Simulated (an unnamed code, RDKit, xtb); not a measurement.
# C3H2Cl2O: which of the isomers drawn lies lowest?, part 2 of 2

Which of a sample of isomers of C3H2Cl2O is the most stable in the gas at 298.15 K, and what are its properties? The sample is small against all isomers, and the most stable one of this formula need not be in it.

The steps go on from the part before.

**7. Harmonic analysis of the finalists**

The lowest few in one piece go on as finalists. Harmonic vibrations at B3LYP/def2-SVP test each finalist and give the zero-point energy and the thermal terms. The first, c609a:

input.yaml

```yaml
crystal:
  periodic: [false, false, false]
  atoms:
    - {symbol: C, position_ang: [0.055859, 1.767253, -1.615826]}
    - {symbol: C, position_ang: [-0.445881, 0.966917, -0.481285]}
    - {symbol: C, position_ang: [-0.565872, -0.362265, -0.630381]}
    - {symbol: Cl, position_ang: [0.140436, 3.525025, -1.206506]}
    - {symbol: Cl, position_ang: [-1.135558, -1.409509, 0.606707]}
    - {symbol: O, position_ang: [0.381811, 1.372552, -2.691295]}
    - {symbol: H, position_ang: [-0.705657, 1.475443, 0.447266]}
    - {symbol: H, position_ang: [-0.302262, -0.861902, -1.566494]}
basis:
  gaussian:
    orbitals: def2-SVP
hamiltonian:
  xc: {name: B3LYP}
scf:
  lower_state_search: off
phonons: {}
```

Run with:

```sh
dft run input.yaml --threads 2 --pin off --max-ram 4350MiB --events-out events.jsonl --progress --plain --runs-dir runs
```

Output (excerpt; [...] marks lines left out):

```text
Warning: RAYON_NUM_THREADS=2 ignored (pool sized by the plan → 2); use --threads N
Functional definition: B3LYP
  name "B3LYP"
[...]
1096 factors; integrals over basis functions are off by at most 4.0e-4 eV
[...]
mean field -30224.30487718 eV, -1110.7227174666 hartree, gradient 4.6e-6 eV, S^2 0.000000; 0 other end points of the search recorded, 0 dependent functions left out
[...]
reference -30224.30509542 eV, -1110.7227254869 hartree; 31, 31 occupied and 71, 71 virtual orbitals, 1096 factors
[...]
1096 factors; integrals over basis functions are off by at most 4.0e-4 eV
mean field -30224.30480294 eV, -1110.7227147383 hartree, gradient 1.3e-6 eV, S^2 0.000000; 0 other end points of the search recorded, 0 dependent functions left out
[...]
reference -30224.30502118 eV, -1110.7227227588 hartree; 31, 31 occupied and 71, 71 virtual orbitals, 1096 factors
[...]
Atom 1 at    -0.445881     0.966917    -0.481285 Å, force    -0.000197     0.002640     0.001759 eV/Å
Atom 2 at    -0.565872    -0.362265    -0.630381 Å, force     0.000197    -0.001654    -0.001256 eV/Å
Atom 3 at     0.140436     3.525025    -1.206506 Å, force    -0.000167    -0.000388     0.000244 eV/Å
Atom 4 at    -1.135558    -1.409509     0.606707 Å, force     0.000099     0.000252    -0.000194 eV/Å
Atom 5 at     0.381811     1.372552    -2.691295 Å, force     0.000572    -0.000261    -0.001680 eV/Å
Atom 6 at    -0.705657     1.475443     0.447266 Å, force    -0.000236    -0.000574     0.000426 eV/Å
Atom 7 at    -0.302262    -0.861902    -1.566494 Å, force    -0.000207     0.000581     0.000744 eV/Å
Dipole moment:    -0.155822    -0.297413     0.334331 e Å
Vibrations: 95.95 140.32 189.53 294.21 396.06 451.19 648.81 740.65 859.07 914.82 971.47 1055.63 1237.18 1294.43 1647.25 1870.64 3207.51 3230.11 cm⁻¹, zero-point energy 1.193028 eV
Checks for a lower state left out: stability, starts, cluster_reference, orbital_swaps, neighbouring_geometries, increment
```

Run time: 85 s. Hardware: 2 threads of Intel Xeon, shared host; peak memory 0.21 GiB.

**8. Zero-point energy and free-energy terms**

At 298.15 K and 1 atm, ideal gas, rigid rotor and harmonic oscillator:

```csv
label,SMILES,spin,point group,lowest mode (cm⁻¹),zero-point (kcal/mol),G − E (kcal/mol)
c609a,O=C(Cl)/C=C/Cl,singlet,Cs,96,27.5,7.6
c797b,C=C(Cl)C(=O)Cl,singlet,Cs,51,27.3,7.5
c830a,O=C/C(Cl)=C\Cl,singlet,Cs,155,27.2,7.5
```

**9. The final energy**

Each finalist gets a single point at CCSD(T)/def2-SVP + MP2/def2-TZVPP - MP2/def2-SVP.

c609a, CCSD(T)/def2-SVP:

Changes to input.yaml since step 7:

```diff
@@ -14,6 +14,4 @@
     orbitals: def2-SVP
-hamiltonian:
-  xc: {name: B3LYP}
-scf:
-  lower_state_search: off
-phonons: {}
+correlation:
+  method: ccsd_t
+  frozen_orbitals: {O: 1, H: 0, C: 1, Cl: 5}
```

Run with:

```sh
dft run input.yaml --threads 2 --pin off --max-ram 4350MiB --events-out events.jsonl --progress --plain --runs-dir runs
```

Output (excerpt; [...] marks lines left out):

```text
Warning: RAYON_NUM_THREADS=2 ignored (pool sized by the plan → 2); use --threads N
Functional definition: HF
  name "HF"
[...]
988 factors; integrals over basis functions are off by at most 1.5e-3 eV
[...]
mean field -30154.71629120 eV, -1108.1653841009 hartree, gradient 1.5e-6 eV, S^2 0.000000; 0 other end points of the search recorded, 0 dependent functions left out; unrestricted orbitals would lower it
14 core orbitals not correlated: weight in the atoms' cores, before any rotation towards them, 1.000 or more for the frozen orbitals, at most 0.000 for the correlated occupied ones
reference -30154.71629120 eV, -1108.1653841009 hartree; 17, 17 occupied and 71, 71 virtual orbitals, 988 factors
second order -22.80702194 eV of doubles, -0.00000000 eV of singles
cycle   1  -23.05802561 eV  change   -2.5e-1 eV  update   1.3e-1
[...]
cycle  10  -23.85466850 eV  change   -9.3e-6 eV  update   2.1e-5
perturbative correction -0.85810003 eV, -0.0315345945 hartree
Total energy: -30179.42905974 eV, -1109.0735615937 hartree
```

It took 8.7 s on 2 threads of Intel Xeon, shared host; peak memory 0.43 GiB.

**10. c609a at MP2/def2-TZVPP**

input.yaml

```yaml
crystal:
  periodic: [false, false, false]
  atoms:
    - symbol: C
      position_ang: [0.055859, 1.767253, -1.615826]
    - symbol: C
      position_ang: [-0.445881, 0.966917, -0.481285]
    - symbol: C
      position_ang: [-0.565872, -0.362265, -0.630381]
    - symbol: Cl
      position_ang: [0.140436, 3.525025, -1.206506]
    - symbol: Cl
      position_ang: [-1.135558, -1.409509, 0.606707]
    - symbol: O
      position_ang: [0.381811, 1.372552, -2.691295]
    - symbol: H
      position_ang: [-0.705657, 1.475443, 0.447266]
    - symbol: H
      position_ang: [-0.302262, -0.861902, -1.566494]
basis:
  gaussian: {orbitals: def2-TZVPP}
correlation: {method: mp2, frozen_orbitals: {O: 1, H: 0, C: 1, Cl: 5}}
```

Run with:

```sh
dft run input.yaml --threads 2 --pin off --max-ram 4350MiB --events-out events.jsonl --progress --plain --runs-dir runs
```

Output:

```text
Warning: RAYON_NUM_THREADS=2 ignored (pool sized by the plan → 2); use --threads N
Functional definition: HF
  name "HF"
  exchange = exact_x
  correlation = 0
1452 factors; integrals over basis functions are off by at most 1.0e-3 eV
mean field evaluation 1: about -30165.1357 eV, gradient 4.1e1 eV
mean field evaluation 2: about -30165.4760 eV, gradient 4.1e1 eV
mean field evaluation 4: about -30169.2892 eV, gradient 5.1e0 eV
mean field evaluation 8: about -30169.4085 eV, gradient 7.5e-1 eV
mean field evaluation 16: about -30169.4137 eV, gradient 1.7e-6 eV
mean field -30169.41374503 eV, -1108.7055055668 hartree, gradient 1.7e-6 eV, S^2 0.000000; 0 other end points of the search recorded, 0 dependent functions left out; unrestricted orbitals would lower it
14 core orbitals not correlated: weight in the atoms' cores, before any rotation towards them, 1.000 or more for the frozen orbitals, at most 0.000 for the correlated occupied ones
reference -30169.41374503 eV, -1108.7055055668 hartree; 17, 17 occupied and 205, 205 virtual orbitals, 1452 factors
second order -29.26525078 eV of doubles, -0.00000000 eV of singles
Total energy: -30198.67899582 eV, -1109.7809836964 hartree
```

Wall time 7.5 s (2 threads of Intel Xeon, shared host); peak memory 0.57 GiB.

**11. c797b at CCSD(T)/def2-SVP**

input.yaml

```yaml
crystal:
  periodic: [false, false, false]
  atoms:
    - {symbol: C, position_ang: [-0.597332, -0.872042, 0.615428]}
    - {symbol: C, position_ang: [0.326215, -0.184229, -0.068288]}
    - {symbol: C, position_ang: [0.079322, 0.596816, -1.322682]}
    - {symbol: Cl, position_ang: [1.987321, -0.124408, 0.455546]}
    - {symbol: Cl, position_ang: [-1.636618, 0.552283, -1.889595]}
    - {symbol: O, position_ang: [0.893610, 1.206810, -1.930706]}
    - {symbol: H, position_ang: [-0.326088, -1.414232, 1.522953]}
    - {symbol: H, position_ang: [-1.630836, -0.896307, 0.270407]}
basis:
  gaussian:
    orbitals: def2-SVP
correlation:
  method: ccsd_t
  frozen_orbitals: {O: 1, H: 0, C: 1, Cl: 5}
```

Run with:

```sh
dft run input.yaml --threads 2 --pin off --max-ram 4350MiB --events-out events.jsonl --progress --plain --runs-dir runs
```

Output (excerpt; [...] marks lines left out):

```text
Warning: RAYON_NUM_THREADS=2 ignored (pool sized by the plan → 2); use --threads N
Functional definition: HF
  name "HF"
[...]
992 factors; integrals over basis functions are off by at most 1.6e-3 eV
[...]
mean field -30154.53311885 eV, -1108.1586526410 hartree, gradient 1.6e-6 eV, S^2 0.000000; 0 other end points of the search recorded, 0 dependent functions left out; unrestricted orbitals would lower it
14 core orbitals not correlated: weight in the atoms' cores, before any rotation towards them, 1.000 or more for the frozen orbitals, at most 0.000 for the correlated occupied ones
reference -30154.53311885 eV, -1108.1586526410 hartree; 17, 17 occupied and 71, 71 virtual orbitals, 992 factors
second order -22.86339949 eV of doubles, -0.00000000 eV of singles
cycle   1  -23.10365948 eV  change   -2.4e-1 eV  update   1.3e-1
[...]
cycle  10  -23.91490982 eV  change    1.2e-5 eV  update   2.1e-5
perturbative correction -0.86620272 eV, -0.0318323628 hartree
Total energy: -30179.31423138 eV, -1109.0693417294 hartree
```

Run time: 8.4 s. Hardware: 2 threads of Intel Xeon, shared host; peak memory 0.44 GiB.

For c609a, c797b, c830a the log finds that unrestricted Hartree-Fock orbitals lie lower, a sign to watch the closed-shell reference there.

**12. Putting it together**

Energies in kcal/mol from c609a; G adds the thermal terms to the CCSD(T)/def2-SVP + MP2/def2-TZVPP - MP2/def2-SVP energy. The columns left of the relaxed level are at the tight-binding geometries.

```csv
label,SMILES,spin,GFN2-xTB,HF/STO-3G,r2SCAN-D4/def2-SVP,B3LYP/def2-SVP,HF/def2-SVP,MP2/def2-SVP,CCSD(T)/def2-SVP + MP2/def2-TZVPP - MP2/def2-SVP,G,share at equilibrium,T1
c609a,O=C(Cl)/C=C/Cl,singlet,0.0,0.0,0.0,0.0,0.0,0.0,0.0,0.0,98.7 %,0.015
c797b,C=C(Cl)C(=O)Cl,singlet,3.5,0.7,3.8,4.3,4.2,2.9,2.6,2.6,1.3 %,0.015
c830a,O=C/C(Cl)=C\Cl,singlet,14.6,11.7,16.5,15.8,13.7,14.3,13.1,13.1,< 0.1 %,0.013
```

Lowest found: c609a, `O=C(Cl)/C=C/Cl`, a singlet of point group Cs. Bond lengths: C1–C2 1.476 Å, C2–C3 1.343 Å, C1–Cl4 1.807 Å, C3–Cl5 1.718 Å, C1–O6 1.191 Å, C2–H7 1.090 Å, C3–H8 1.093 Å. Angles: C1–C2–C3 118.8°, C2–C1–Cl4 111.7°, C2–C1–O6 127.4°, Cl4–C1–O6 120.9°, C2–C3–Cl5 123.6°, C1–C2–H7 118.9°, C3–C2–H7 122.3°, C2–C3–H8 121.7°, Cl5–C3–H8 114.7°.

```xyz
8

C     0.0559    1.7673   -1.6158
C    -0.4459    0.9669   -0.4813
C    -0.5659   -0.3623   -0.6304
Cl    0.1404    3.5250   -1.2065
Cl   -1.1356   -1.4095    0.6067
O     0.3818    1.3726   -2.6913
H    -0.7057    1.4754    0.4473
H    -0.3023   -0.8619   -1.5665
```

**13. What came out**

The summary covers parts 1 to 2.

| quantity | value |
| --- | --- |
| lowest structure found | O=C(Cl)/C=C/Cl, singlet, Cs |
| next finalist | C=C(Cl)C(=O)Cl, singlet, 2.6 kcal/mol higher in G |
| share at equilibrium, among the finalists | 98.7 % |
| funnel | 7 starts, 7 minima at GFN2-xTB, 9 screening runs, 3 relaxed, 3 ranked |
| harmonic wavenumbers, lowest and highest (B3LYP/def2-SVP) | 96 and 3230 cm⁻¹ |
| rotational constants, same geometry | 0.2349, 0.02896, 0.02578 cm⁻¹ |

In words: The search ends on `O=C(Cl)/C=C/Cl`. The margin, 2.6 kcal/mol, is modest. GFN2-xTB, HF/STO-3G, r2SCAN-D4/def2-SVP, B3LYP/def2-SVP, HF/def2-SVP and MP2/def2-SVP already put its bonding pattern lowest among the structures in one piece. The search is not exhaustive (a finite list of starts, one conformer a finalist), so a lower isomer can't be ruled out. Only 4 drawn patterns were tried, so whole families of isomers are missing, and the result ranks this sample alone. The lowest isomer need not be the one that is made and kept in a bottle, which depends on barriers.
